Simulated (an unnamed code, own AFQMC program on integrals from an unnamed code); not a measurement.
# Where AFQMC and coupled cluster stand for YCH3Cl2, singlet

```
atom    x (Å)    y (Å)    z (Å)
   C  -0.1232   1.1084  -0.0387
   Y   0.1376  -1.1848   0.1011
  Cl   2.3575  -2.0038   0.7647
  Cl  -1.8201  -2.4981  -0.5889
   H  -1.0615   1.4515   0.4391
   H   0.7021   1.6865   0.4167
   H  -0.1925   1.4402  -1.0940
```

Basis def2-TZVP with its core potentials. Only valence electrons are correlated. AFQMC by an in-house program on the Cholesky factors that the unnamed code writes for its CCSD(T) run. ph-AFQMC/CISD is guided by a CISD state made of CCSD amplitudes; releasing the constraint for a short imaginary time cuts its bias at the price of noise, slowly where states lie close. Error bars are statistical, one sigma. No spin–orbit coupling. The metal's outer-core s and p shells are frozen, which shifts wave-function levels against functionals.

Determinant: RHF, the one that the program's search chose, which needn't be the lowest solution. The geometry is a PBE0/def2-SVP stationary point of this or a neighbouring charge and spin state.

No full CI on the walks' own integrals is used here. The released AFQMC energy serves as the reference, which it does only where one determinant dominates, the energy is flat over the last release times and near the phaseless one (40 meV or 2 meV an electron, half that with transition metals). On small molecules, where full CI could be run and the noise was under 10 meV, such values lay within 10 meV of it in 19 cases of 20, a flattering rate, since the rule was set on those same cases; what remains of the bias isn't in the error bar.

Cautions: no spin-orbit coupling; outer-core shells of the metal frozen; the released value is read at 0.90 1/Eh with a noise of 17 meV, more than in the cases checked (meV from the phaseless value at times in 1/Eh: -20 ± 11 at 0.21, -5 ± 19 at 0.42, -8 ± 20 at 0.63, -11 ± 17 at 0.90); released reference can be 30 meV off for metals.

* T1 diagnostic: 0.0093
* weight of the determinant in the CISD state: 0.784
* size of the correlated space: 24 electrons in 148 orbitals

Reference: AFQMC with the constraint released, correlation energy -18.571 ± 0.017 eV.

```tsv
level	E − E(reference) (meV)	share of correlation (%)
HF	18571.1 ± 16.9	0.00
MP2	2118.5 ± 16.9	88.59
CCSD	771.0 ± 16.9	95.85
CCSD(T)	63.0 ± 16.9	99.66
ph-AFQMC/CISD	11.2 ± 20.8	99.94
```

Released energies are given only where the last usable release times agree within the noise; a slower fall can still hide under it.

Wall time with 7 atoms in the input: CCSD(T)/def2-TZVP in the unnamed code, 4.9 s on one NVIDIA H100 GPU, with one thread of AMD EPYC 7R13 (Zen 3). The hosts and some GPUs were shared, so the times are rough. The unnamed code was a development build.
